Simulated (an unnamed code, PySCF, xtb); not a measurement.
Process, species as SMILES: c1ccoc1 + 7 [H][H] (H2) → 4 C (CH4) + O (H2O)
Geometries: B3LYP-D3(BJ)/def2-TZVP minima from the unnamed code. Unstable Hartree-Fock reference: c1ccoc1.

Quantity: energy of full hydrogenation (enthalpy at 298 K, with B3LYP-D3(BJ) rigid-rotor harmonic-oscillator terms from PySCF), in kcal/mol. Cores are frozen in the correlated levels unless marked. Spin-orbit coupling is left out. Non-relativistic. CBS marks a two-point X^-3 extrapolation of the correlation energy; Hartree-Fock from the larger set. [CCSD(T)-MP2]/basis is that difference in the basis named.

From measured enthalpies of formation at 298 K: -120.8 kcal/mol (c1ccoc1 -8.3, G2/97 table; [H][H] (H2) 0.0, ATcT 1.112; C (CH4) -17.8, ATcT 1.112; O (H2O) -57.8, ATcT 1.112). It holds spin-orbit effects, which the calculations lack, and core correlation, which the frozen-core levels lack. This is an older compilation, not checked against later work.

```tsv
level	program	energy of full hydrogenation (kcal/mol)	error against measurement
GFN1-xTB	xtb	-172.7	-51.9
HF/6-31G	unnamed code	-153.3	-32.5
HF-D4/def2-TZVPD	PySCF + dftd4	-130.8	-10.0
RI-HF/aug-cc-pVTZ	unnamed code	-140.0	-19.2
RI-HF/aug-cc-pVQZ	unnamed code	-139.5	-18.7
BLYP-D3(BJ)/def2-TZVPD	unnamed code + dftd3	-107.7	13.1
BLYP/def2-TZVPD	unnamed code	-110.6	10.2
PBE0-D3(BJ)/def2-TZVPD	unnamed code + dftd3	-126.2	-5.4
TPSSh-D3(BJ)/def2-TZVPD	PySCF + dftd3	-109.6	11.2
TPSSh-D4/def2-TZVPD	PySCF + dftd4	-108.7	12.1
r2SCANh-D4/def2-TZVPD	unnamed code + dftd4	-121.5	-0.7
wB97X/def2-TZVPD	unnamed code	-131.3	-10.5
MP2/STO-3G	unnamed code	-88.0	32.8
MP2/6-31G	unnamed code	-109.7	11.1
MP2/cc-pVTZ	unnamed code	-116.8	4.0
RI-MP2/aug-cc-pVQZ	unnamed code	-117.3	3.5
RI-MP2/CBS(aug-cc-pVTZ,aug-cc-pVQZ)	unnamed code	-116.9	3.9
SCS-MP2/cc-pVTZ	unnamed code	-118.9	1.9
CCSD/6-31G*	unnamed code	-107.0	13.8
CCSD(T)/STO-3G	unnamed code	-83.4	37.4
RI-MP2/CBS(cc-pVTZ,cc-pVQZ)+[CCSD(T)-MP2]/cc-pVTZ	unnamed code	-121.7	-0.9
```
